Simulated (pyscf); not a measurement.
This saddle point was located with ωB97X-D3(BJ)/def2-SVP in PySCF.

```xyz
8

Si     0.4972    -0.4286     0.6444
Si    -1.0687    -2.4354     0.5243
F      0.3603    -1.9369     1.6754
F     -0.4751    -3.8428    -0.0579
H      1.0314    -0.6161    -0.7264
H      1.6300     0.0323     1.5012
H     -0.5754     0.5893     0.7730
H     -2.0289    -2.9159     1.5832
```

Surface: singlet, charge 0. Lowest wavenumbers (cm⁻¹): 264i, 100, 166, 227, 339.

**Question.** Name the species on either side of this saddle.

**Answer.** F–SiH(F)–SiH₃ (SMILES F[SiH](F)[SiH3]) <-> F–SiH₃ (SMILES F[SiH3]) + F–SiH: (SMILES F[SiH]) [singlet], a 1,1-elimination read from left to right: Si–Si, F–Si broken and F–Si formed. At CCSD(T)/def2-TZVPP + ΔMP2(QZVPP) it lies +55.5 kcal/mol from the left side and +4.9 kcal/mol from the right (each side as separated species at their lowest minima found). On the product side the descent ends in an adduct with a F–Si contact (not fully relaxed), 7.1 kcal/mol under the separated species and 6.4 kcal/mol under the saddle at ωB97X-D3(BJ)/def2-TZVP. What is counted as broken (F–Si) persists as a longer contact in the product adduct; parting that adduct is a step of its own. One saddle was located; it need not be the lowest between these sides. The CCSD(T) − MP2 part came from the unnamed code, without density fitting, on the same reference.
